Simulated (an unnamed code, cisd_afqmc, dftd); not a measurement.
Reaction: H2O (SMILES O) → H2O+ (parent SMILES O, doublet) + e-
Each species at its own B3LYP-D3(BJ)/def2-TZVP minimum (unnamed code).

Quantity: adiabatic ionisation energy (0 K, harmonic B3LYP-D3(BJ) zero-point energies), in eV. Open shells are spin-unrestricted; no spin-orbit coupling. Cores are frozen in correlated methods. Rows without X2C or -DK are non-relativistic. AFQMC/CISD: phaseless, guided by CISD from CCSD amplitudes; bars are statistical, one sigma. Outlying blocks are dropped, and bars are widened where a walk drifts. Over all cases where full CI ran beside it in this data, AFQMC minus full CI had a median of +0.1 mEh and passed +0.4 mEh in a tenth of the cases. CBS(X,Y): correlation extrapolated as X^-3, Hartree-Fock from the larger set (Q,5: extrapolated as (X+1)exp(-9√X)). A bracket is a step between two methods taken in the basis named. The functionals are non-relativistic, so their misses hold any scalar relativity. Double hybrids freeze cores in their MP2 part. '+ core + X2C': CCSD(T) terms for core correlation (cc-pwCVTZ) and scalar relativity (cc-pVTZ-DK). Full CI freezes restricted core orbitals, also for open shells; the composite that ends in it estimates full CI at the basis-set limit.

```csv
level,program,adiabatic ionisation energy (eV),difference against the last row
PBE-D3(BJ)/def2-TZVPD,unnamed code + dftd3,12.56,-0.07
CAM-B3LYP-D4/def2-TZVPD,unnamed code + dftd4,12.60,-0.03
wB97X-V/def2-TZVPD,unnamed code,12.51,-0.12
B2GP-PLYP-D3(BJ)/def2-TZVPD,unnamed code + dftd3,12.49,-0.14
CCSDT(Q)/cc-pVDZ,unnamed code,11.77,-0.86
CCSDT(Q)/cc-pVTZ,unnamed code,12.31,-0.32
CCSDT(Q)/cc-pVQZ,unnamed code,12.49,-0.14
AFQMC/CISD/cc-pVTZ,cisd_afqmc,12.31 ± 0.02,-0.32
"CCSD(T)/CBS(cc-pVQZ,cc-pV5Z) + [CCSDT(Q) - CCSD(T)]/cc-pVQZ + core + X2C",unnamed code,12.63,0.00
"CCSD(T)/CBS(cc-pVQZ,cc-pV5Z) + [CCSDT(Q) - CCSD(T)]/cc-pVQZ + [FCI - CCSDT(Q)]/cc-pVDZ + core + X2C",unnamed code,12.63,0.00
```
